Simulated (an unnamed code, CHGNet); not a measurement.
How well does each level of theory give the cohesive energy of wurtzite BeO?

Reference value: 6.19 ± 0.03 eV/atom (worked out here from tabulated enthalpies at 298 K, copied from a table, unchecked, brought to a static lattice with a Debye model, atoms in their spin–orbit ground levels; inputs from the CRC Handbook).

| level (code) | value (eV/atom) | cell (Å³/atom) | error (eV/atom) |
|---|---|---|---|
| CHGNet-r²SCAN | 5.80 | 6.89 | -0.39 |
| LDA (unnamed code) | 7.11 | 6.65 | +0.92 |
| PBE (unnamed code) | 6.16 | 7.01 | -0.03 |
| rVV10 (unnamed code) | 6.29 | 7.05 | +0.10 |
| r²SCAN (unnamed code) | 6.30 | 6.85 | +0.11 |
| HSE06-D3(BJ) (unnamed code) | 6.29 | 6.66 | +0.10 |
| Hartree–Fock (unnamed code) | 4.72 | 6.78 | -1.47 |

Leaving aside CHGNet-r²SCAN (doubt noted below): Once the reference is moved by up to 0.20 eV/atom (a margin picked here for doubts on the reference and the settings) and values within 0.03 eV/atom count as equal, the nearest can be PBE (-0.03 eV/atom), rVV10 (+0.10 eV/atom), HSE06-D3(BJ) (+0.10 eV/atom) or r²SCAN (+0.11 eV/atom). Among them Hartree–Fock (-1.47 eV/atom) misses by most. Within 0.5 eV/atom: PBE, rVV10, r²SCAN, HSE06-D3(BJ).

Free atoms are spin-polarised, in the lowest state found; at levels without +SOC their spin–orbit coupling is left out.  CHGNet-r²SCAN: free atoms can lie outside what these potentials were trained on. Each level is taken at its own relaxed cell. Cutoffs and k meshes differ between the levels. The unnamed code's density-functional and Hartree–Fock values are scalar-relativistic unless marked +SOC, with PAW data made under PBE.

Machine-learned potentials (CHGNet-r²SCAN) are trained on DFT data: a solid inside that data is no test of them.

Differences are worked out from the printed values.

The unnamed code is a quantum-chemistry and plane-wave program.
